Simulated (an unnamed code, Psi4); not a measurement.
Molecule: dimethylacetylene, C₄H₆, net charge 0, singlet state. SMILES: CC#CC
Coordinates optimised at B3LYP-D3(BJ)/def2-TZVP (unnamed code):
```xyz
10

C     -0.0002     0.0011     2.0565
C     -0.0001     0.0003     0.6006
C      0.0001    -0.0003    -0.6006
C      0.0002    -0.0011    -2.0565
H     -0.0090     1.0202     2.4498
H     -0.8782    -0.5156     2.4506
H      0.8864    -0.5005     2.4508
H     -0.0085     1.0175    -2.4509
H      0.8870    -0.5032    -2.4500
H     -0.8777    -0.5183    -2.4502
```
Charge 0, spin multiplicity 1.

Wanted: vertical triplet-singlet gap, E(triplet) - E(singlet), in eV. Conventions: no dispersion term unless named; UHF or UKS for open shells; non-relativistic; each state is the SCF solution reached for its charge and spin; six Cartesian d functions in 6-31G* and its kin unless marked 5d; spin-orbit terms left out. First-principles rows: single points at B3LYP-D3(BJ) geometries (unnamed code). Levels can end on unlike triplets.

```csv
species,coefficient,"E at wB97X-D/6-31G* (Psi4), Eh","E at wB97X-V/def2-TZVPD (unnamed code), Eh"
"charge 0, triplet",+1,-155.70241,-155.76462
"charge 0, singlet",-1,-155.91940,-155.98420
```

 1 Eh = 27.2114 eV.

### Question
Compute it at each level from the table.

### Answer

- wB97X-D/6-31G*: the sum of coefficient times E is 0.21699 Eh, or 5.905 eV. Result: 5.90 eV.
- wB97X-V/def2-TZVPD: the sum of coefficient times E is 0.21958 Eh, or 5.975 eV. Result: 5.98 eV.
